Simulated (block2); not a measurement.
# C2HF (fluoroacetylene): DMRG/ANO-RCC-MB, part 2 of 2

block2 0.5.4. Earlier steps stand in the parts before.

### 3 The distorted shape: a single-point energy at DMRG/ANO-RCC-MB

The input, run_dmrg.py:

```python
import numpy as np
from pyscf import cc, dft, gto, lo, mcscf, mp, scf
from pyblock2._pyscf.ao2mo import integrals as itg
from pyblock2.driver.core import DMRGDriver, SymmetryTypes

mol = gto.M(atom="""
C      0.316249    -0.441686     0.255713
C      0.989099    -1.263226     0.798343
F      1.701759    -2.165936     1.367823
H     -0.944340     1.194110    -0.759930
""", basis="ano-rcc-mb", charge=0, verbose=3)
print("nao = %d" % (mol.nao))
mf = scf.RHF(mol)
mf.conv_tol = 1e-10
mf.max_cycle = 200
mf.kernel()
if not mf.converged:
    mf = mf.newton().run(mf.mo_coeff, mf.mo_occ)
print("SCF energy = %.10f" % (mf.e_tot))
# MP2, CCSD and CCSD(T) with the same frozen core
ref = mf
pt = mp.MP2(ref, frozen=3).run()
mycc = cc.CCSD(ref, frozen=3)
mycc.max_cycle = 150
mycc.kernel()
print("MP2 total energy = %.10f" % (pt.e_tot))
if mycc.converged:
    print("E(CCSD) = %.10f" % (mycc.e_tot))
    print("E(CCSD(T)) = %.10f" % (mycc.e_tot + mycc.ccsd_t()))
    print("T1 = %.4f" % (mycc.get_t1_diagnostic()))
# a few density functionals on the same geometry and basis
ks = dft.RKS(mol, xc="wb97x").set(conv_tol=1e-9, verbose=3).run()
if ks.converged:
    print(f"E(wB97X) = {ks.e_tot:.8f}")
ks = dft.RKS(mol, xc="pbe").set(conv_tol=1e-9, verbose=3).run()
if ks.converged:
    print(f"E(PBE) = {ks.e_tot:.8f}")
ks = dft.RKS(mol, xc="camb3lyp").set(conv_tol=1e-9, verbose=3).run()
if ks.converged:
    print(f"E(CAM-B3LYP) = {ks.e_tot:.8f}")
ks = dft.RKS(mol, xc="lda,vwn5").set(conv_tol=1e-9, verbose=3).run()
if ks.converged:
    print(f"E(SVWN5) = {ks.e_tot:.8f}")
# split localisation
mo = mf.mo_coeff.copy()
for a, b in ((3, 11), (11, 16)):
    if b - a > 1:
        mo[:, a:b] = lo.Boys(mol, mo[:, a:b]).kernel()
mf.mo_coeff = mo
ncas, n_elec, spin, ecore, h1e, g2e, orb_sym = itg.get_rhf_integrals(mf, ncore=3, ncas=13, pg_symm=False, g2e_symm=1)
drv = DMRGDriver(scratch="./tmp", symm_type=SymmetryTypes.SU2, stack_mem=1500 << 20, n_threads=1)
# order the orbitals along the chain
idx = drv.orbital_reordering(h1e, g2e, method="fiedler")
print("orbital order:", idx.tolist())
h1e = h1e[np.ix_(idx, idx)]
g2e = g2e[np.ix_(idx, idx, idx, idx)]
orb_sym = np.array(orb_sym)[idx]
drv.initialize_system(n_sites=ncas, n_elec=n_elec, spin=spin, orb_sym=orb_sym)
mpo = drv.get_qc_mpo(h1e=h1e, g2e=g2e, ecore=ecore, iprint=1)
occs = np.array([1.8] * 8 + [0.2] * 5)[idx]
mps = drv.get_random_mps(tag="GS", bond_dim=112, nroots=1, occs=occs)
bond_dims = [112] * 3 + [150] * 3
noises = [0.0001] * 3 + [1e-05] * 3 + [0]
thrds = [1e-08] * 6
e = drv.dmrg(mpo, mps, n_sweeps=12, tol=1e-06, bond_dims=bond_dims, noises=noises, thrds=thrds, iprint=1)
ms, dws, es = drv.get_dmrg_results()
print("max discarded weight = %.3e" % (dws[-1]))
print("E(final) = %.10f" % (e))
dm1 = drv.get_1pdm(mps)
print("NOONs =", np.round(np.linalg.eigvalsh(dm1)[::-1], 5).tolist())
c_act = mf.mo_coeff[:, 3:16][:, idx]
dm_ao = c_act @ dm1 @ c_act.T + 2 * mf.mo_coeff[:, :3] @ mf.mo_coeff[:, :3].T
print("dipole moment (debye) =", np.round(scf.hf.dip_moment(mol, dm_ao, verbose=0), 4).tolist())
print("max block entropy = %.4f" % (max(drv.get_bipartite_entanglement(mps))))
# FCI check
ci = mcscf.CASCI(mf, 13, (8, 8))
ci.fix_spin_(ss=0)
ci.fcisolver.conv_tol = 1e-10
ci.fcisolver.max_cycle = 200
ci.kernel()
print("E(FCI) = %.10f" % (ci.e_tot))
```

The run is started by

```console
python run_dmrg.py
```

The log of the run:

```text
nao = 16
converged SCF energy = -175.257416368562
SCF energy = -175.2574163686
E(RMP2) = -175.443700508837  E_corr = -0.18628414027465
E(SCS-RMP2) = -175.450930234573  E_corr = -0.1935138660108
E(CCSD) = -175.501544391198  E_corr = -0.2441280226357096
MP2 total energy = -175.4437005088
E(CCSD) = -175.5015443912
CCSD(T) correction = -0.00768520987052261
E(CCSD(T)) = -175.5092296011
T1 = 0.0416
converged SCF energy = -176.160360486419
E(wB97X) = -176.16036049
converged SCF energy = -176.044971376518
E(PBE) = -176.04497138
converged SCF energy = -176.142616521216
E(CAM-B3LYP) = -176.14261652
converged SCF energy = -174.88226101309
E(SVWN5) = -174.88226101
orbital order: [8, 5, 7, 1, 6, 12, 10, 9, 11, 0, 4, 3, 2]
integral symmetrize error =  0.0
integral cutoff error =  0.0
mpo terms =      16670

Build MPO | Nsites =    13 | Nterms =      16670 | Algorithm = FastBIP | Cutoff = 1.00e-20
 Site =     0 /    13 .. Mmpo =    14 DW = 0.00e+00 NNZ =       14 SPT = 0.0000 Tmvc = 0.001 T = 0.002
 Site =     1 /    13 .. Mmpo =    48 DW = 0.00e+00 NNZ =      231 SPT = 0.6562 Tmvc = 0.001 T = 0.003
 Site =     2 /    13 .. Mmpo =    70 DW = 0.00e+00 NNZ =      468 SPT = 0.8607 Tmvc = 0.001 T = 0.004
 Site =     3 /    13 .. Mmpo =   100 DW = 0.00e+00 NNZ =      802 SPT = 0.8854 Tmvc = 0.001 T = 0.005
 Site =     4 /    13 .. Mmpo =   138 DW = 0.00e+00 NNZ =     1175 SPT = 0.9149 Tmvc = 0.001 T = 0.005
 Site =     5 /    13 .. Mmpo =   184 DW = 0.00e+00 NNZ =     1548 SPT = 0.9390 Tmvc = 0.001 T = 0.005
 Site =     6 /    13 .. Mmpo =   184 DW = 0.00e+00 NNZ =     7498 SPT = 0.7785 Tmvc = 0.001 T = 0.010
 Site =     7 /    13 .. Mmpo =   138 DW = 0.00e+00 NNZ =     1547 SPT = 0.9391 Tmvc = 0.001 T = 0.003
 Site =     8 /    13 .. Mmpo =   100 DW = 0.00e+00 NNZ =     1173 SPT = 0.9150 Tmvc = 0.000 T = 0.002
 Site =     9 /    13 .. Mmpo =    70 DW = 0.00e+00 NNZ =      801 SPT = 0.8856 Tmvc = 0.000 T = 0.002
 Site =    10 /    13 .. Mmpo =    48 DW = 0.00e+00 NNZ =      464 SPT = 0.8619 Tmvc = 0.000 T = 0.001
 Site =    11 /    13 .. Mmpo =    14 DW = 0.00e+00 NNZ =      233 SPT = 0.6533 Tmvc = 0.000 T = 0.001
 Site =    12 /    13 .. Mmpo =     1 DW = 0.00e+00 NNZ =       14 SPT = 0.0000 Tmvc = 0.000 T = 0.000
Ttotal =      0.045 Tmvc-total = 0.010 MPO bond dimension =   184 MaxDW = 0.00e+00
NNZ =        15968 SIZE =       134332 SPT = 0.8811

Rank =     0 Ttotal =      0.046 MPO method = FastBipartite bond dimension =     184 NNZ =        15968 SIZE =       134332 SPT = 0.8811

Sweep =    0 | Direction =  forward | Bond dimension =  112 | Noise =  1.00e-04 | Dav threshold =  1.00e-08
Time elapsed =      2.165 | E =    -175.4969637845 | DW = 9.36159e-07

Sweep =    1 | Direction = backward | Bond dimension =  112 | Noise =  1.00e-04 | Dav threshold =  1.00e-08
Time elapsed =      5.908 | E =    -175.5051990453 | DE = -8.24e-03 | DW = 1.56024e-05

Sweep =    2 | Direction =  forward | Bond dimension =  112 | Noise =  1.00e-04 | Dav threshold =  1.00e-08
Time elapsed =      8.956 | E =    -175.5079904981 | DE = -2.79e-03 | DW = 3.90026e-05

Sweep =    3 | Direction = backward | Bond dimension =  150 | Noise =  1.00e-05 | Dav threshold =  1.00e-08
Time elapsed =     12.820 | E =    -175.5081859136 | DE = -1.95e-04 | DW = 1.36124e-05

Sweep =    4 | Direction =  forward | Bond dimension =  150 | Noise =  1.00e-05 | Dav threshold =  1.00e-08
Time elapsed =     17.468 | E =    -175.5082344629 | DE = -4.85e-05 | DW = 1.47230e-05

Sweep =    5 | Direction = backward | Bond dimension =  150 | Noise =  1.00e-05 | Dav threshold =  1.00e-08
Time elapsed =     22.040 | E =    -175.5082399742 | DE = -5.51e-06 | DW = 1.50302e-05

Sweep =    6 | Direction =  forward | Bond dimension =  150 | Noise =  0.00e+00 | Dav threshold =  1.00e-07
Time elapsed =     25.926 | E =    -175.5082399482 | DE = 2.60e-08 | DW = 1.41485e-05

max discarded weight = 1.415e-05
E(final) = -175.5082399482
NOONs = [1.9992, 1.99438, 1.99436, 1.98145, 1.97417, 1.91757, 1.91754, 1.58895, 0.4134, 0.08677, 0.08673, 0.0346, 0.01086]
dipole moment (debye) = [-0.8797, 1.1314, -0.7057]
max block entropy = 0.7066
CASCI E = -175.508303478168  E(CI) = -62.2529167069641  S^2 = 0.0000000
E(FCI) = -175.5083034782
```

Run time: 2 min. Hardware: 1 thread of Arm Neoverse V2, shared host; peak memory 0.61 GiB.

### 4 What came out

The summary covers parts 1 to 2.

At DMRG/ANO-RCC-MB, 3 core orbitals frozen:

| quantity | value |
| --- | --- |
| run 1, DMRG/ANO-RCC-MB: total energy | -175.66198 Eh |
| run 1, DMRG/ANO-RCC-MB: dipole moment (of the density that the program reports) | 1.15 D |
| run 1, DMRG/ANO-RCC-MB: T1 diagnostic of the CCSD step | 0.007 |
| distorted shape: total energy | -175.50824 Eh |
| distorted shape: dipole moment (of the density that the program reports) | 1.60 D |
| distorted shape: T1 diagnostic of the CCSD step | 0.042 |
| energy change with the C1–H4 bond stretched from 1.046 to 2.301 Å | 4.183 eV |

What this shows: With the C1–H4 bond stretched from 1.046 to 2.301 Å the energy rises by 4.18 eV (404 kJ/mol). The first shape isn't relaxed at this level, so the change isn't measured from a minimum. The minimal basis adds a large error of its own. The basis (run 1, DMRG/ANO-RCC-MB) was made for a relativistic Hamiltonian, but the run is non-relativistic. The T1 diagnostic (distorted shape) of 0.042 is above the customary mark for such species, so a single reference may not serve. The basis (distorted shape) was made for a relativistic Hamiltonian, but the run is non-relativistic.
